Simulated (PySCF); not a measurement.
# C2H6N− (SMILES C[N-]C), step by step

We compute a transition-state search (HF-D3(0)/SBKJC), then the harmonic vibrations, then a reaction path (HF-D3(0)/SBKJC), then a single-point energy (HF-D3(0)/SBKJC), then the energy (TPSSh-D3(BJ)/6-311G(2df,2pd)), then the energy of C2H6N−. Input form: a Python script.

The calculation is run with PySCF 2.14.0.

## 1. The molecule

C2H6N− has 9 atoms, charge -1, and is taken as a singlet. SMILES: `C[N-]C`. The run starts from this shape.

Bond lengths: C1–N2 1.402 Å, N2–C3 1.402 Å, C1–H4 1.136 Å, C1–H6 1.136 Å, C3–H7 1.136 Å, C3–H8 1.102 Å, C3–H9 1.136 Å. Angles: C1–N2–C3 108.9°, N2–C1–H4 114.8°, N2–C1–H6 114.8°, N2–C3–H7 114.8°, N2–C3–H8 111.8°, N2–C3–H9 114.8°, H4–C1–H6 102.7°, H7–C3–H8 105.9°, H7–C3–H9 102.7°, H8–C3–H9 105.9°. A long bond or contact: C1–H5 1.322 Å.

## 2. A saddle-point search at HF-D3(0)/SBKJC (density fitting with cc-pvtz-jkfit, core potential) (run 1)

Input file input.xyz:

```xyz
9
C2H6N
C     -0.215500     0.815400    -0.773200
N      0.473300    -0.400500    -0.660100
C      0.310000    -0.895300     0.641500
H     -1.330600     0.752000    -0.567800
H      0.455412     0.292966    -1.785815
H      0.125500     1.624700    -0.053300
H     -0.767300    -1.081600     0.948500
H      0.834500    -1.854000     0.783400
H      0.688700    -0.208900     1.463000
```

Input file job.py:

```python
from pyscf import gto, scf
from pyscf.geomopt.geometric_solver import kernel as optimise

molecule = gto.Mole()
molecule.atom = 'input.xyz'
molecule.verbose = 3
molecule.ecp = {'C': 'sbkjc', 'N': 'sbkjc'}
molecule.basis = 'sbkjc'
molecule.charge = -1
molecule.max_memory = 1860
molecule.build()

mf = scf.RHF(molecule)
mf = mf.density_fit(auxbasis='cc-pvtz-jkfit')
mf.disp = 'd3zero'
converged, mol_eq = optimise(mf, maxsteps=60, transition=True, hessian=True)
print('converged:', converged)
print(mol_eq.tostring())

mf.reset(mol_eq)
molecule = mol_eq
mf.kernel()
etot = mf.e_tot
print('E(%s) = %.9f' % ('HF', etot))
```

Launch:

```
$ OMP_NUM_THREADS=1 python job.py
```

Log:

```text
converged SCF energy = -23.8361648843651

WARN: DFTD3 does not support analytical Hessian, using finite difference

WARN: Mole.unit (angstrom) is changed to Bohr

maxiter                   60
transition                True
----------------------------------------------------------
 Transition state optimization requested.
Custom engine selected.
Requested bond order-based connectivity but it is not available in the current engine
Bonds will be generated from interatomic distances less than 1.20 times sum of covalent radii
Creating artificial bond to isolated atom: 5-1
27 internal coordinates being used (instead of 27 Cartesians)
Internal coordinate system (atoms numbered from 1):
Distance 1-2
Distance 1-4
Distance 1-6
Distance 1-5
Distance 2-3
Distance 3-7
Distance 3-8
Distance 3-9
Angle 2-1-4
Angle 2-1-6
Angle 2-1-5
Angle 4-1-6
Angle 5-1-6
Angle 1-2-3
Angle 2-3-7
Angle 2-3-8
Angle 2-3-9
Angle 7-3-8
Angle 7-3-9
Angle 8-3-9
Out-of-Plane 1-4-5-6
Dihedral 4-1-2-3
Dihedral 6-1-2-3
Dihedral 5-1-2-3
Dihedral 1-2-3-7
Dihedral 1-2-3-8
Dihedral 1-2-3-9
Translation-X 1-9
Translation-Y 1-9
Translation-Z 1-9
Rotation-A 1-9
Rotation-B 1-9
Rotation-C 1-9
> ===== Optimization Info: ====
> Job type: Transition state optimization
> Maximum number of optimization cycles: 60
> Initial / maximum trust radius (Angstrom): 0.010 / 0.030
> Convergence Criteria:
> Will converge when all 5 criteria are reached:
>  |Delta-E| < 1.00e-06
>  RMS-Grad  < 3.00e-04
>  Max-Grad  < 4.50e-04
>  RMS-Disp  < 1.20e-03
>  Max-Disp  < 1.80e-03
> === End Optimization Info ===

Geometry optimization cycle 1
Cartesian coordinates (Angstrom)
 Atom        New coordinates             dX        dY        dZ
   C  -0.215500   0.815400  -0.773200    0.000000  0.000000  0.000000
   N   0.473300  -0.400500  -0.660100    0.000000  0.000000  0.000000
   C   0.310000  -0.895300   0.641500   -0.000000  0.000000  0.000000
[... 5 lines of this table left out ...]
   H   0.688700  -0.208900   1.463000    0.000000  0.000000  0.000000

WARN: Mole.unit (angstrom) is changed to Bohr

converged SCF energy = -23.8361648843699
--------------- DFRHF_Scanner gradients ---------------
         x                y                z
0 C     0.0124672233    -0.0461243501     0.0430502821
1 N    -0.0286100260     0.0653674593    -0.0299313208
2 C    -0.0055096187     0.0348672172    -0.0434626765
[... 5 lines of this table left out ...]
8 H     0.0008699254     0.0024279940     0.0084478277
----------------------------------------------
cycle 1: E = -23.8361648844  dE = -23.8362  norm(grad) = 0.135431
>> Using Hessian data provided via params...
>> Initial Cartesian Hessian Eigenvalues
Hessian Eigenvalues:  -2.032e-01 -2.297e-02 -4.327e-03 -2.835e-03 -9.261e-09 -1.356e-09  9.477e-09
 5.420e-03  9.926e-03  1.981e-02  3.631e-02  7.678e-02    .....    7.203e-01  8.555e-01  1.099e+00

== Summary of harmonic free energy analysis ==
Note: Rotational symmetry is set to 1 regardless of true symmetry
2 Imaginary Frequencies (cm^-1): 1835.687i 145.771i
Note: Free energy does not include contribution from imaginary mode(s)

Free energy contributions calculated at @ 300.00 K:
Zero-point vibrational energy:                                   45.8085 kcal/mol
H   (Trans + Rot + Vib = Tot):   1.4904 +   0.8942 +   0.4384 =   2.8231 kcal/mol
S   (Trans + Rot + Vib = Tot):  37.3328 +  22.0163 +   2.0344 =  61.3836 cal/mol/K
TS  (Trans + Rot + Vib = Tot):  11.1999 +   6.6049 +   0.6103 =  18.4151 kcal/mol

Ground State Electronic Energy    : E0                        =   -23.83616488 au (    -14957.4193 kcal/mol)
Free Energy Correction (Harmonic) : ZPVE + [H-TS]_T,R,V       =     0.04815306 au (        30.2165 kcal/mol)
Gibbs Free Energy (Harmonic)      : E0 + ZPVE + [H-TS]_T,R,V  =   -23.78801183 au (    -14927.2028 kcal/mol)

Step    0 : Gradient = 4.514e-02/7.738e-02 (rms/max) Energy = -23.8361648844
Hessian Eigenvalues:  -4.153e-01 -7.981e-03 -1.602e-07 -1.230e-07 -6.457e-08 -3.220e-09  7.406e-08
 9.113e-08  1.221e-02  4.063e-02  8.045e-02  1.054e-01    .....    3.804e-01  4.830e-01  6.080e-01

Geometry optimization cycle 2
Cartesian coordinates (Angstrom)
 Atom        New coordinates             dX        dY        dZ
   C  -0.219524   0.823225  -0.777013   -0.004024  0.007825 -0.003813
   N   0.470341  -0.398252  -0.657147   -0.002959  0.002248  0.002953
   C   0.311797  -0.900136   0.644270    0.001797 -0.004836  0.002770
[... 5 lines of this table left out ...]
   H   0.691674  -0.216265   1.466122    0.002974 -0.007365  0.003122
converged SCF energy = -23.8367435939441
--------------- DFRHF_Scanner gradients ---------------
         x                y                z
0 C     0.0121931613    -0.0438660115     0.0392444204
1 N    -0.0266505261     0.0611494310    -0.0279734538
2 C    -0.0049842994     0.0326742878    -0.0414943998
[... 5 lines of this table left out ...]
8 H     0.0008219790     0.0023711836     0.0082984872
----------------------------------------------
cycle 2: E = -23.8367435939  dE = -0.00057871  norm(grad) = 0.127457
Step    1 : Displace = 1.001e-02/1.469e-02 (rms/max) Trust = 1.000e-02 (=) Grad = 4.249e-02/7.233e-02 (rms/max) E (change) = -23.8367435939 (-5.787e-04) Quality = 0.998
Hessian Eigenvalues:  -4.174e-01 -8.007e-03 -1.603e-07 -1.230e-07 -6.459e-08 -3.220e-09  7.406e-08
 9.113e-08  1.221e-02  4.058e-02  7.981e-02  1.054e-01    .....    3.801e-01  4.830e-01  6.026e-01

[... 8 lines left out ...]
converged SCF energy = -23.8375307893695
[... 21 lines left out ...]
converged SCF energy = -23.8386142425432
[... 21 lines left out ...]
converged SCF energy = -23.8401233252139
[... 21 lines left out ...]
converged SCF energy = -23.8416984430643
[... 21 lines left out ...]
converged SCF energy = -23.8433137315097
[... 21 lines left out ...]
converged SCF energy = -23.8448789258701
[... 21 lines left out ...]
converged SCF energy = -23.8461266266457
[... 21 lines left out ...]
converged SCF energy = -23.8465702754371
[... 21 lines left out ...]
converged SCF energy = -23.847534831733
[... 21 lines left out ...]
converged SCF energy = -23.8487216277785
[... 21 lines left out ...]
converged SCF energy = -23.8504367197025
[... 21 lines left out ...]
converged SCF energy = -23.8522238665817
[... 21 lines left out ...]
converged SCF energy = -23.8538878306035
[... 21 lines left out ...]
converged SCF energy = -23.8553376405681
[... 21 lines left out ...]
converged SCF energy = -23.8566029974625
[... 21 lines left out ...]
converged SCF energy = -23.8576487993922
[... 21 lines left out ...]
converged SCF energy = -23.8585029359312
[... 21 lines left out ...]
converged SCF energy = -23.8591895864211
[... 21 lines left out ...]
converged SCF energy = -23.8597236227473
[... 21 lines left out ...]
converged SCF energy = -23.8601233705025
[... 21 lines left out ...]
converged SCF energy = -23.8604106154782
[... 21 lines left out ...]
converged SCF energy = -23.8606038306071
[... 21 lines left out ...]
converged SCF energy = -23.8607036476104
[... 21 lines left out ...]
converged SCF energy = -23.8607066056607
[... 12 lines left out ...]

Geometry optimization cycle 27
Cartesian coordinates (Angstrom)
 Atom        New coordinates             dX        dY        dZ
   C  -0.329146   0.959488  -0.814233    0.001449 -0.003315  0.003725
   N   0.087409  -0.623350  -0.718824   -0.012969 -0.011087 -0.007176
   C   0.379175  -0.957048   0.677705    0.000657  0.003438 -0.006897
[... 5 lines of this table left out ...]
   H   1.143996  -0.313586   1.166265    0.007315  0.004919 -0.016436
converged SCF energy = -23.8607577519839
--------------- DFRHF_Scanner gradients ---------------
         x                y                z
0 C    -0.0000852927     0.0003591952     0.0003199895
1 N    -0.0008270160    -0.0010896668    -0.0005315153
2 C     0.0001756440     0.0007185244    -0.0006421002
[... 5 lines of this table left out ...]
8 H     0.0001397954     0.0000749370     0.0002707484
----------------------------------------------
cycle 27: E = -23.860757752  dE = -5.11463e-05  norm(grad) = 0.00239314
Step   26 : Displace = 1.552e-02/2.567e-02 (rms/max) Trust = 1.500e-02 (-) Grad = 7.977e-04/1.468e-03 (rms/max) E (change) = -23.8607577520 (-5.115e-05) Quality = 0.373
Hessian Eigenvalues:  -4.206e-01 -1.661e-07 -1.424e-07 -6.441e-08 -3.240e-09  7.267e-08  9.091e-08
 2.301e-04  1.370e-02  8.115e-02  9.433e-02  1.055e-01    .....    3.841e-01  4.671e-01  4.947e-01

Geometry optimization cycle 28
Cartesian coordinates (Angstrom)
 Atom        New coordinates             dX        dY        dZ
   C  -0.328243   0.963067  -0.813428    0.000904  0.003579  0.000805
   N   0.084819  -0.621542  -0.715760   -0.002590  0.001808  0.003064
   C   0.379729  -0.958692   0.679772    0.000554 -0.001644  0.002067
[... 5 lines of this table left out ...]
   H   1.147485  -0.317286   1.165576    0.003489 -0.003700 -0.000689
converged SCF energy = -23.8607710979791
--------------- DFRHF_Scanner gradients ---------------
         x                y                z
0 C    -0.0000283896     0.0002798623    -0.0000996681
1 N     0.0000598950    -0.0001467855     0.0000491863
2 C     0.0000594741    -0.0000636761     0.0000034048
[... 5 lines of this table left out ...]
8 H    -0.0000087538    -0.0000099382     0.0000033501
----------------------------------------------
cycle 28: E = -23.860771098  dE = -1.3346e-05  norm(grad) = 0.00041909
Step   27 : Displace = 7.684e-03/1.507e-02 (rms/max) Trust = 7.500e-03 (-) Grad = 1.397e-04/2.984e-04 (rms/max) E (change) = -23.8607710980 (-1.335e-05) Quality = 0.799
Hessian Eigenvalues:  -4.189e-01 -3.284e-06 -1.582e-07 -6.399e-08 -3.468e-09  7.246e-08  9.123e-08
 2.787e-03  1.360e-02  8.063e-02  9.443e-02  1.055e-01    .....    3.840e-01  4.711e-01  4.949e-01

Geometry optimization cycle 29
Cartesian coordinates (Angstrom)
 Atom        New coordinates             dX        dY        dZ
   C  -0.329928   0.960698  -0.816189   -0.001685 -0.002369 -0.002761
   N   0.092833  -0.619075  -0.716374    0.008014  0.002467 -0.000614
   C   0.379048  -0.958391   0.680234   -0.000681  0.000301  0.000462
[... 5 lines of this table left out ...]
   H   1.142280  -0.316745   1.172785   -0.005205  0.000542  0.007209
converged SCF energy = -23.8607734410334
--------------- DFRHF_Scanner gradients ---------------
         x                y                z
0 C    -0.0001125127     0.0001924398    -0.0000842765
1 N     0.0001407446    -0.0001207811     0.0000064268
2 C    -0.0000393770    -0.0000249410    -0.0000220837
[... 5 lines of this table left out ...]
8 H     0.0000056489    -0.0000027482     0.0000173000
----------------------------------------------
cycle 29: E = -23.860773441  dE = -2.34305e-06  norm(grad) = 0.000343248
Step   28 : Displace = 1.023e-02/1.817e-02 (rms/max) Trust = 1.061e-02 (+) Grad = 1.144e-04/2.383e-04 (rms/max) E (change) = -23.8607734410 (-2.343e-06) Quality = 0.757
Hessian Eigenvalues:  -4.186e-01 -3.912e-06 -1.676e-07 -6.624e-08 -3.495e-09  6.520e-08  8.755e-08
 3.694e-03  1.361e-02  8.063e-02  9.443e-02  1.055e-01    .....    3.840e-01  4.712e-01  4.949e-01

Geometry optimization cycle 30
Cartesian coordinates (Angstrom)
 Atom        New coordinates             dX        dY        dZ
   C  -0.329553   0.961071  -0.815528    0.000374  0.000373  0.000661
   N   0.091230  -0.619409  -0.716372   -0.001603 -0.000334  0.000003
   C   0.379204  -0.958331   0.680031    0.000156  0.000060 -0.000202
[... 5 lines of this table left out ...]
   H   1.143624  -0.316900   1.170973    0.001345 -0.000156 -0.001812
converged SCF energy = -23.8607737330727
--------------- DFRHF_Scanner gradients ---------------
         x                y                z
0 C     0.0000240127     0.0001335741    -0.0000146401
1 N     0.0000470198    -0.0001592289     0.0000262839
2 C    -0.0000035985    -0.0000178208    -0.0000097115
[... 5 lines of this table left out ...]
8 H    -0.0000037248     0.0000016808    -0.0000011197
----------------------------------------------
cycle 30: E = -23.8607737331  dE = -2.92039e-07  norm(grad) = 0.000224322
Step   29 : Displace = 2.287e-03/4.008e-03 (rms/max) Trust = 1.500e-02 (+) Grad = 7.477e-05/1.681e-04 (rms/max) E (change) = -23.8607737331 (-2.920e-07) Quality = 0.810
Hessian Eigenvalues:  -4.188e-01 -4.419e-06 -4.140e-07 -9.599e-08 -4.597e-08 -3.429e-09  8.344e-08
 3.717e-03  1.351e-02  8.062e-02  9.447e-02  1.055e-01    .....    3.840e-01  4.698e-01  4.947e-01

Geometry optimization cycle 31
Cartesian coordinates (Angstrom)
 Atom        New coordinates             dX        dY        dZ
   C  -0.329487   0.961032  -0.815269    0.000067 -0.000039  0.000258
   N   0.090850  -0.619429  -0.716434   -0.000380 -0.000020 -0.000062
   C   0.379230  -0.958235   0.679937    0.000026  0.000095 -0.000095
[... 5 lines of this table left out ...]
   H   1.143980  -0.316892   1.170503    0.000355  0.000009 -0.000470
converged SCF energy = -23.8607737989579
--------------- DFRHF_Scanner gradients ---------------
         x                y                z
0 C     0.0000154829     0.0000737435    -0.0000202110
1 N     0.0000271015    -0.0001058992    -0.0000056210
2 C    -0.0000118919     0.0000016404     0.0000061669
[... 5 lines of this table left out ...]
8 H    -0.0000001894     0.0000029597     0.0000014894
----------------------------------------------
cycle 31: E = -23.860773799  dE = -6.58851e-08  norm(grad) = 0.000141396
Step   30 : Displace = 6.327e-04/1.157e-03 (rms/max) Trust = 2.121e-02 (+) Grad = 4.713e-05/1.095e-04 (rms/max) E (change) = -23.8607737990 (-6.589e-08) Quality = 0.698
Hessian Eigenvalues:  -4.188e-01 -4.419e-06 -4.140e-07 -9.599e-08 -4.597e-08 -3.429e-09  8.344e-08
 3.717e-03  1.351e-02  8.062e-02  9.447e-02  1.055e-01    .....    3.840e-01  4.698e-01  4.947e-01
Converged! =D

converged: True
C          -0.32948658        0.96103242       -0.81526923
N           0.09084979       -0.61942887       -0.71643379
C           0.37923022       -0.95823547        0.67993652
[... 5 lines of this table left out ...]
H           1.14397962       -0.31689176        1.17050328
converged SCF energy = -23.8607737989615
E(HF) = -23.860773799
```

Wall time 70 s (1 thread of Intel Xeon at 2.50GHz (Skylake/Cascade Lake), shared host); peak memory 0.23 GiB.

Steps, from the record of the run:

```
step  energy from the first frame kept (eV)  largest force (eV/Å)
   0                                 0.0000                3.9789
   2                                -0.0372                3.3586
   4                                -0.1077                2.2051
   6                                -0.1945                1.5253
   8                                -0.2711                0.2740
  10                                -0.3094                0.6608
  12                                -0.3884                0.8347
  14                                -0.4823                0.7462
  16                                -0.5561                0.5498
  18                                -0.6078                0.3541
  20                                -0.6411                0.2073
  22                                -0.6598                0.0964
  24                                -0.6677                0.0707
  26                                -0.6692                0.0755
  28                                -0.6696                0.0123
  30                                -0.6696                0.0056
```

After the run. Bond lengths: C1–N2 1.638 Å, N2–C3 1.466 Å, C1–H4 1.092 Å, C1–H5 1.251 Å, C1–H6 1.097 Å, C3–H7 1.107 Å, C3–H8 1.099 Å, C3–H9 1.112 Å. Some angles: C1–N2–C3 109.3°, N2–C1–H4 110.2°, N2–C1–H5 48.6°, N2–C1–H6 112.3°, N2–C3–H7 112.5°, N2–C3–H8 109.5°, N2–C3–H9 115.0°, H4–C1–H5 127.0°, H4–C1–H6 111.8°, H5–C1–H6 121.2°.

## 3. Vibrational wavenumbers at HF-D3(0)/SBKJC (density fitting with cc-pvtz-jkfit, core potential) (run 2)

Input file input.xyz:

```xyz
9

C     -0.381824     1.164859    -0.570109
N      0.038513    -0.415602    -0.471274
C      0.326893    -0.754408     0.925097
H     -1.327231     1.270807    -1.105705
H      0.639132     0.553626    -0.957202
H     -0.414816     1.649497     0.413607
H     -0.570907    -0.690736     1.570007
H      0.701556    -1.785760     0.982560
H      1.091643    -0.113065     1.415663
```

Input file job.py:

```python
# C[N-]C
import numpy
from pyscf import gto, symm
from pyscf.hessian import thermo

molecule = gto.M(
    atom='input.xyz',
    verbose=3,
    max_memory=1860,
    charge=-1,
    ecp={'C': 'sbkjc', 'N': 'sbkjc'},
    basis='sbkjc',
)

calc0 = molecule.RHF()
calc0 = calc0.density_fit(auxbasis='cc-pvtz-jkfit')
calc0.disp = 'd3zero'
calc0.kernel()

e_tot = calc0.e_tot
print('E(%s) = %.9f' % ('HF', e_tot))
hess = calc0.Hessian().kernel()
modes = thermo.harmonic_analysis(molecule, hess)
print('frequencies (1/cm)', numpy.round(modes['freq_wavenumber'], 1))
symm.geom.TOLERANCE = 1e-3  # for the symmetry number
th = thermo.thermo(calc0, modes['freq_au'], 350, 101325)
thermo.dump_thermo(molecule, th)
```

Launch:

```
$ OMP_NUM_THREADS=1 python job.py
```

Log:

```text
converged SCF energy = -23.8607737990029
E(HF) = -23.860773799

WARN: DFTD3 does not support analytical Hessian, using finite difference

WARN: Mole.unit (angstrom) is changed to Bohr

frequencies (1/cm) [   0. +1968.3j  192.7   +0.j   305.9   +0.j   416.2   +0.j
  661.7   +0.j  1021.5   +0.j  1057.4   +0.j  1143.9   +0.j
 1165.3   +0.j  1263.    +0.j  1396.1   +0.j  1523.2   +0.j
 1563.5   +0.j  1604.    +0.j  1634.3   +0.j  2466.5   +0.j
 2963.3   +0.j  3021.2   +0.j  3129.3   +0.j  3152.6   +0.j
 3234.    +0.j ]
temperature 350.0000 [K]
pressure 101325.00 [Pa]
Rotational constants [GHz] 35.76936 9.13371 7.95802
Symmetry number 1
Zero-point energy (ZPE) 0.07499 [Eh]   196879.333 [J/mol]
                           tot       elec      trans        rot        vib
Entropy [J/mol/K]       282.058      0.000    159.296     95.473     27.290
Cv [J/mol/K]             63.333      0.000     12.472     12.472     38.390
Cp [J/mol/K]             71.648      0.000     20.786     12.472     38.390
Internal energy [J/mol]                      4365.091   4365.091 202747.324
Internal energy [Eh]   -23.78023  -23.86077
Enthalpy [J/mol]                             7275.152   4365.091 202747.324
Enthalpy [Eh]          -23.77912
Gibbs free energy [J/mol]                  -48478.323 -29050.295 193195.953
Gibbs free energy [Eh] -23.81672
```

Run time: 16 s. Hardware: 1 thread of Intel Xeon at 2.50GHz (Skylake/Cascade Lake), shared host; peak memory 0.22 GiB.

[end of part 1 of 4]
